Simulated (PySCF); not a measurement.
The aim was a calculation of C2H6S, charge -1, doublet, at the geometry of the source list (a state made from the parent by changing its charge; the spin is typed, not shown lowest) (in this run its highest filled SCF level lies above zero, so its values depend strongly on the basis, on diffuse functions most of all) with PySCF with MP2/6-31G.

The PySCF input:
```python
from pyscf import gto, scf, mp

mol = gto.M(
    atom='''
C    -0.79640000    0.53010000    0.05840000
C     0.09700000   -0.67710000   -0.14880000
S     1.71710000   -0.49070000    0.67610000
H    -1.76070000    0.36040000   -0.41580000
H    -0.34760000    1.42080000   -0.37700000
H    -0.95460000    0.70670000    1.11970000
H    -0.33710000   -1.56940000
H     0.27990000   -0.86670000   -1.20670000
H     2.10240000    0.58600000   -0.00740000
''',
    basis='6-31g',
    charge=-1,
    spin=1,
    verbose=4,
)

mf = scf.UHF(mol)
mf.kernel()

pt = mp.MP2(mf)
pt.kernel()
print('E(MP2) = %.10f' % pt.e_tot)
```

Output, abridged:

```
Traceback (most recent call last):
  File "input.py", line 3, in <module>
  File "site-packages/pyscf/gto/mole.py", line 119, in M
  File "site-packages/pyscf/gto/mole.py", line 2558, in build
  File "site-packages/pyscf/gto/mole.py", line 394, in format_atom
  File "site-packages/pyscf/gto/mole.py", line 394, in <listcomp>
  File "site-packages/pyscf/gto/mole.py", line 372, in str2atm
ValueError: Coordinates error in H    -0.33710000   -1.56940000
```

Task: What went wrong, and how is it mended?

Result: The z coordinate of atom 7 was lost. The program stops before any SCF cycle: `ValueError: Coordinates error in H    -0.33710000   -1.56940000`. Mend: give three coordinates.
```diff
     atom='''
-C    -0.79640000    0.53010000    0.05840000
-C     0.09700000   -0.67710000   -0.14880000
-S     1.71710000   -0.49070000    0.67610000
-H    -1.76070000    0.36040000   -0.41580000
-H    -0.34760000    1.42080000   -0.37700000
-H    -0.95460000    0.70670000    1.11970000
-H    -0.33710000   -1.56940000
-H     0.27990000   -0.86670000   -1.20670000
-H     2.10240000    0.58600000   -0.00740000
+C    -0.796400    0.530100    0.058400
+C     0.097000   -0.677100   -0.148800
+S     1.717100   -0.490700    0.676100
+H    -1.760700    0.360400   -0.415800
+H    -0.347600    1.420800   -0.377000
+H    -0.954600    0.706700    1.119700
+H    -0.337100   -1.569400    0.301600
+H     0.279900   -0.866700   -1.206700
+H     2.102400    0.586000   -0.007400
 ''',
```
The mended run converges to -476.75859 Eh.
